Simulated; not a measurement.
Candidates: zinc-blende CdSe, zinc-blende AlAs, zinc-blende AlN (metastable phase), zinc-blende GaSb, zinc-blende HgS (metastable phase), zinc-blende AlP. Level: HSE06 (PAW).

The program's runs of these crystals have no spin polarisation.

Spin–orbit coupling is left out, also for the solids with elements from indium on (zinc-blende GaSb, zinc-blende HgS); its size isn't shown.

Each level is taken at its own relaxed cell. The program's density-functional and Hartree–Fock values are scalar-relativistic unless marked +SOC, with PAW data made under PBE.

### Question
Which of them have a computed TO(Γ) frequency between 290 and 550 cm⁻¹?

### Answer
zinc-blende AlAs, zinc-blende AlP. The values: zinc-blende CdSe 162 cm⁻¹; zinc-blende AlAs 362 cm⁻¹; zinc-blende AlN (metastable phase) 665 cm⁻¹; zinc-blende GaSb 226 cm⁻¹; zinc-blende HgS (metastable phase) 162 cm⁻¹; zinc-blende AlP 444 cm⁻¹.
